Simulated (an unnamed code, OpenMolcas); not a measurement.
# Errors in the atomisation enthalpy at 298 K

6 molecules with nitrogen; the atomisation enthalpy at 298 K in kJ/mol, computed less measured. Shapes, held fixed at every level: PBE0-D4/def2-TZVP. Flexible molecules stand in one conformer, not always the lowest. Thermal terms are harmonic and unscaled (PBE0-D4/def2-TZVP); the spin-orbit lowering of the free atoms is taken from their spectra. Programs: unnamed code, OpenMolcas 26.06. A level may come from different programs for different species; with the same settings they agree closely. Measured values: Active Thermochemical Tables, CRC Handbook of Chemistry and Physics.

Levels: A = B3LYP/6-31G* (spherical functions); B = MP2/def2-TZVPP; C = CCSD(T)/def2-TZVPP.

```csv
molecule,from tabulated heats,A,B,C
HCN (hydrogen cyanide),1278,-21,-2,-50
H3NO (hydroxylamine),1419,-41,-38,-58
C2H3N (acetonitrile),2486,-12,-15,-77
C2H7N (ethanamine),3480,-16,-72,-89
C4H5N (pyrrole),4322,-32,-11,-136
C4H11N (tert-butylamine),5859,-42,-99,-145
```

Q: Which level does best on this set, which worst, and which err to one side?

A: 
```json
{"level": "B3LYP/6-31G* (spherical functions)", "kind": "global hybrid", "mean error": "-27.3", "mean absolute error": "27.3", "worst case": "C4H11N"}
{"level": "MP2/def2-TZVPP", "kind": "perturbation theory", "mean error": "-39.5", "mean absolute error": "39.5", "worst case": "C4H11N"}
{"level": "CCSD(T)/def2-TZVPP", "kind": "coupled cluster or CI", "mean error": "-92.5", "mean absolute error": "92.5", "worst case": "C4H11N"}
```

On this set B3LYP/6-31G* (spherical functions) has the smallest mean absolute error and CCSD(T)/def2-TZVPP the largest. B3LYP/6-31G* (spherical functions) is too low in 6 of 6; MP2/def2-TZVPP is too low in 6 of 6; CCSD(T)/def2-TZVPP is too low in 6 of 6. A functional in a double-zeta set wins here by errors that cancel. For CCSD(T)/def2-TZVPP the error grows with the size of the molecule. Correlated wave functions converge slowly with the basis. The set is small.

Cost: timed runs behind this, on various AMD EPYC, Arm Neoverse and Intel Xeon processors (where recorded). Among them: CCSD(T)/def2-TZVPP single point in the unnamed code (6 runs, 3 to 16 atoms), 0.6 s to 10 min each on 2 to 4 threads; PBE0-D4/def2-TZVP vibrational analysis in the unnamed code (6 runs, 3 to 16 atoms), 3.6 s to 5.1 min each on 2 to 4 threads. Some hosts were shared, and the unnamed code was a development build.
